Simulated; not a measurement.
```xyz
9

C     1.025   -0.251    0.873
C     0.155    0.485   -0.015
C    -1.024   -0.135   -0.652
O     0.145    0.088   -1.400
H     1.208   -1.303    0.697
H     1.505    0.237    1.710
H     0.114    1.563    0.124
H    -1.877    0.493   -0.903
H    -1.252   -1.176   -0.434
```

Charge 0, multiplicity 2.

List the r2SCAN/def2-TZVPP orbital energies in eV. (An estimate is asked.)

The calculation gave: α occupied: -516.26, -274.74, -274.58, -273.52, -28.59, -19.58, -17.22, -15.41, -13.23, -12.22, -10.99, -10.06, -9.60, -8.59, -6.78, -5.24. α empty: 1.76, 1.81, 2.24, 2.58, 2.65, 3.55, 3.86, 5.29. β occupied: -516.18, -274.79, -274.52, -273.10, -28.45, -18.91, -16.98, -15.06, -13.10, -12.08, -10.83, -9.86, -9.46, -8.10, -6.64. β empty: -2.38, 1.86, 1.92, 2.47, 2.86, 2.96, 3.79, 4.09. ⟨S²⟩ = 0.758.
